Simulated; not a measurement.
Basis-set extrapolation for C₃H₂S (`C=C=C=S`) (PBE0-D4/def2-TZVP geometry, frozen core, the Gaussian-basis code of the program). Multiplicity 1, RHF reference.

```json
{"": "HF", "def2-TZVPP": "-512.253512", "def2-QZVPP": "-512.269058"}
{"": "MP2 correlation", "def2-TZVPP": "-0.625972", "def2-QZVPP": "-0.669551"}
{"": "CCSD(T) correlation", "def2-TZVPP": "-0.688415", "def2-QZVPP": "not run"}
```

Energies in hartree. Use E(X) = E(∞) + A·exp(−7.88·√X) for Hartree–Fock and E(X) = E(∞) + B·X^(−2.97) for correlation, with X = 3 and 4, and add CCSD(T) minus MP2 of the smaller set to the MP2 limit.

Q: What is the CCSD(T) energy at the basis-set limit?

A: HF limit: -512.269058 + (-0.015546) × 0.13774 = -512.27120. MP2 limit: -0.669551 + (-0.043579) × 0.74074 = -0.70183. Higher-order term: -0.688415 − (-0.625972) = -0.06244. Total: -513.03547 hartree, 58.7 kcal/mol below CCSD(T)/def2-TZVPP.

Wall times of runs on this molecule (6 atoms): PBE0-D4/def2-TZVPP single point, 1.9 s; PBE0-D4/def2-TZVP vibrational analysis, 55 s. They ran on 2 threads of Arm Neoverse V1. The hosts were shared with other jobs. The program was a development build.
